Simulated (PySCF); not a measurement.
**The first ionisation energy along group 16**

All values are computed (PySCF 2.14, energy differences of UHF-based or UKS calculations, no spin-orbit coupling). Values in eV. The last column holds reference values (NIST; (s) semi-empirical, (t) theoretical, else measured). Unmarked ones compare directly (S terms, centres of terms, or small fine structure); those marked * lie between the lowest fine-structure levels and include a spin-orbit shift.

| element | configurations | SCS-MP2 (valence) | CCSD (valence) | PBE | r2SCAN | MP2 (valence and next inner shell) | SCS-MP2 (valence and next inner shell) | reference |
| --- | --- | --- | --- | --- | --- | --- | --- | --- |
| O (def2-QZVPPD, non-relativistic) | [He] 2s2 2p4 → [He] 2s2 2p3 | 13.532 | 13.440 | 14.055 | 13.706 | 13.420 | 13.537 | 13.608 |
| S (def2-QZVPPD, non-relativistic) | [Ne] 3s2 3p4 → [Ne] 3s2 3p3 | 10.184 | 10.198 | 10.428 | 10.387 | 10.084 | 10.180 | 10.336 |
| Se (def2-QZVPPD, non-relativistic) | [Ar] 3d10 4s2 4p4 → [Ar] 3d10 4s2 4p3 | 9.448 | 9.484 | 9.681 | 9.719 | 9.425 | 9.487 | 9.635 |
| Te (def2-QZVPPD with the def2 core potential (28 electrons), ECP) | [Kr] 4d10 5s2 5p4 → [Kr] 4d10 5s2 5p3 | 8.524 | 8.578 | 8.733 | 8.750 | 8.514 | 8.563 | 8.749 |
| Po (def2-QZVPPD with the def2 core potential (60 electrons), ECP) | [Xe] 4f14 5d10 6s2 6p4 → [Xe] 4f14 5d10 6s2 6p3 | 8.057 | 8.103 | 8.309 | 8.257 | 8.118 | 8.138 | 8.418 * |

```
                                method  elements  mean error (eV)  mean absolute error (eV)  largest error (eV)
                     SCS-MP2 (valence)         4           -0.160                     0.160              -0.225
                        CCSD (valence)         4           -0.157                     0.157              -0.171
                                   PBE         4            0.142                     0.150               0.447
                                r2SCAN         4            0.058                     0.058               0.097
    MP2 (valence and next inner shell)         4           -0.221                     0.221              -0.251
SCS-MP2 (valence and next inner shell)         4           -0.140                     0.140              -0.186
```

For Po a determinant mixes LS terms or the coupling is close to jj, so these rows are model values.

Errors include the incompleteness of the basis and the frozen core.

"Valence" correlates the outer s and p shells and, in groups 3 to 12 and the f block, the outer d or f shell, open or full, or the next shell where the ion has no valence electron left; the wider scheme adds the next inner shell.
